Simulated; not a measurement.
A run for the program: R-wB97M-V/def2-TZVPPD on C2H2 (SMILES C#C) with ghost functions. Files ending in .json are basis or fitting sets from the Basis Set Exchange.

Input:
```yaml
crystal:
  periodic: [false, false, false]
  atoms:
    - {symbol: C, position_ang: [0.34100147, 0.38003799, 0.13680047]}
    - {symbol: C, position_ang: [-0.40149892, -0.53759246, 0.33834590]}
    - {symbol: H, position_ang: [0.99740560, 1.19484969, -0.05179119]}
    - {symbol: H, position_ang: [-1.05679938, -1.35443895, 0.52284683]}
basis:
  gaussian:
    orbitals: def2-TZVPPD.json
    ghost_atoms:
      - {symbol: C, position_ang: [0.01969320, 0.28763566, 4.05545575]}
      - {symbol: O, position_ang: [0.78028448, -0.69646340, 3.37440364]}
      - {symbol: H, position_ang: [0.44519839, 1.29155733, 3.94246319]}
      - {symbol: H, position_ang: [0.03253511, 0.02795691, 5.11355486]}
      - {symbol: H, position_ang: [-1.02289176, 0.31214655, 3.71841726]}
      - {symbol: H, position_ang: [0.74395680, -0.50688531, 2.42904596]}
hamiltonian:
  xc: {name: wB97M-V}
scf: {lower_state_search: off}
```

Problem. Give the final energy of this run.

Solution. -77.3255 hartree.
